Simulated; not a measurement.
Coupled-cluster diagnostics for C₆H₄ (the lowest singlet isomer of a short search).

Geometry of the singlet (B3LYP-D4/def2-SVP):

```xyz
10

C     0.808    0.132   -0.780
C    -0.377    0.843   -0.888
C     0.678   -0.739    0.521
C    -1.200    0.490    0.208
C     1.750   -0.714   -0.304
C    -0.570   -0.457    1.053
H    -2.201    0.898    0.382
H     2.751   -1.123   -0.478
H    -0.638    1.551   -1.675
H    -1.000   -0.883    1.959
```

Correlated methods freeze 6 core orbitals. The structure comes from a short search, and lower isomers may exist.

(1) Estimate the CCSD(T) correlation energy, the shares of MP2 and (T), T1 and the reference's ⟨S²⟩ for: charge 0, singlet, own geometry in def2-TZVPP; and the rough time on 4 threads of Arm Neoverse N1 on a shared host.

Answers

(1) 
```csv
state,basis,correlation (eV),MP2 share (%),(T) share (%),T1,⟨S²⟩ (pure),wall time
"charge 0, singlet, own geometry",def2-TZVPP,-27.296,93.5,5.6,0.014,0.00 (0.00),3.1 min
```
Customary marks for T1 are 0.02 (closed shells), 0.045 (open shells) and about 0.05 (3d metals). T1 stays under 0.02 throughout.
